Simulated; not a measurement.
# BClHS: comparison of dispersion corrections in Python

The task is a comparison of dispersion corrections, for BClHS.

Program: the Python package of the program. The levels of theory stand in the script. These are calculated values, not measurements.

### Step 1. Starting point

Bond lengths: S1–B2 1.942 Å, B2–Cl3 1.863 Å, S1–H4 1.464 Å. Angles: S1–B2–Cl3 121.5°, B2–S1–H4 91.0°.

The script holds or builds the structure itself.

### Step 2. Script

The input, disp_bclhs.py:

```python
"""Size of D3 and D4 in BClHS."""

import warnings

import dft as az

BASIS_SET = "def2-SVP"

GEOMETRY = """
S     0.70760   -1.07330    0.37690
B    -0.42370   -0.02370   -0.80200
Cl   -1.84950    0.97910   -0.14550
H     1.62110    0.05760    0.55030
"""

warnings.simplefilter("ignore", az.DeckWarning)

molecule = az.Crystal.molecule()
for line in GEOMETRY.strip().splitlines():
    symbol, *xyz = line.split()
    molecule = molecule.atom(symbol, [float(v) for v in xyz])

calc = (
    molecule.calculation()
    .basis(gaussian=BASIS_SET)
    .spin("collinear", total=1)
)
for name in ["pbe0", "blyp"]:
    for correction in ("d3bj", "d4"):
        summary = calc.functional(name, dispersion=correction).run(threads=1).report
        print(f"{name:8s} {correction:5s} total {summary['free_energy_ev']:.5f} eV, of which dispersion {1000 * summary['dispersion']['energy']['ev']:.2f} meV")
```

### Step 3. The calls as engine input

The package turns the script's settings into the engine's input (first run):

```yaml
crystal:
  periodic: [false, false, false]
  atoms:
    - { symbol: S, position_ang: [0.7076, -1.0733, 0.3769] }
    - { symbol: B, position_ang: [-0.4237, -0.0237, -0.802] }
    - { symbol: Cl, position_ang: [-1.8495, 0.9791, -0.1455] }
    - { symbol: H, position_ang: [1.6211, 0.0576, 0.5503] }
basis:
  gaussian:
    orbitals: def2-SVP
hamiltonian:
  xc: pbe0
  dispersion: d3bj
magnetization:
  spin_polarized: true
  initial_magnetization: 1.0
```

### Step 4. Running it

Command:

```sh
$ python disp_bclhs.py
```

Output:

```text
pbe0     d3bj  total -24032.86968 eV, of which dispersion -79.82 meV
pbe0     d4    total -24032.86528 eV, of which dispersion -75.42 meV
blyp     d3bj  total -24041.37438 eV, of which dispersion -204.08 meV
blyp     d4    total -24041.36857 eV, of which dispersion -198.26 meV
```

It took 12 s on 1 thread of Arm Neoverse N1, shared host; peak memory 0.19 GiB.

### Step 5. What changed from run to run

The engine's inputs for the other runs:

Run 2, against run 1:

```diff
@@ -13 +13 @@
-  dispersion: d3bj
+  dispersion: d4
```

Run 3, against run 1:

```diff
@@ -12 +12 @@
-  xc: pbe0
+  xc: blyp
```

Run 4, against run 1:

```diff
@@ -12,2 +12,2 @@
-  xc: pbe0
-  dispersion: d3bj
+  xc: blyp
+  dispersion: d4
```

### Step 6. Run by run

From the records of these 4 runs:

```csv
run,functional,dispersion,energy (eV),<S²>,SCF cycles,CPU time (s)
1,pbe0,d3bj,-24032.8697,0.75,19,3.2
2,pbe0,d4,-24032.8653,0.75,19,3.2
3,blyp,d3bj,-24041.3744,0.75,20,2.4
4,blyp,d4,-24041.3686,0.75,20,2.4
```

Totals hang on method, basis and potentials, so only like runs compare.

### Step 7. What came out

```
         quantity                  value
dispersion energy  -204.08 to -75.42 meV
    runs compared                      4
```

**Reading.** The dispersion term depends on the functional it is damped for, so it isn't a property of the molecule alone. All 4 runs converged, in 19 to 20 cycles. Reading the output:
- The geometry is a force-field or estimated start, not a minimum of this method, and the basis set is short of its limit. D4 holds the three-body term, and d3bj doesn't.
- The species is open-shell (spin multiplicity 2).
